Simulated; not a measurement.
System: AlH, charge 0, singlet. The singlet is the ground state. AlH (SMILES [AlH]).
wB97X-D3(BJ)/def2-SVP geometry:
```xyz
2

Al     0.0000     0.0000    -0.1185
H      0.0000     0.0000     1.5403
```

Hartree-Fock and MP2 correlation energies in hartree. Radicals and triplets start from unrestricted determinants; spin-orbit coupling is neglected. Cores are frozen in correlated methods. No relativity. The restricted determinant of HAl ([AlH], singlet) is unstable towards broken spin symmetry in at least one set run.

```tsv
basis	X	E(HF)	E(corr, MP2)
cc-pV(T+d)Z	3	-242.46238	-0.06206
cc-pV(Q+d)Z	4	-242.46407	-0.06589
cc-pV(5+d)Z	5	-242.46449	withheld
```

Fit E(corr) = E∞ + A/X³ to X = 3 and 4, predict X = 5, and compare with the run.

A = (-0.06206 - (-0.06589))/(1/27 - 1/64) = 0.1789; E∞ = -0.06589 - A/64 = -0.06868; at X = 5, E∞ + A/125 = -0.06725. The run gave -0.06761, 0.36 mEh below the prediction. The same form on X = 4 and 5 gives E∞ = -0.06941, 0.73 mEh below the first estimate.
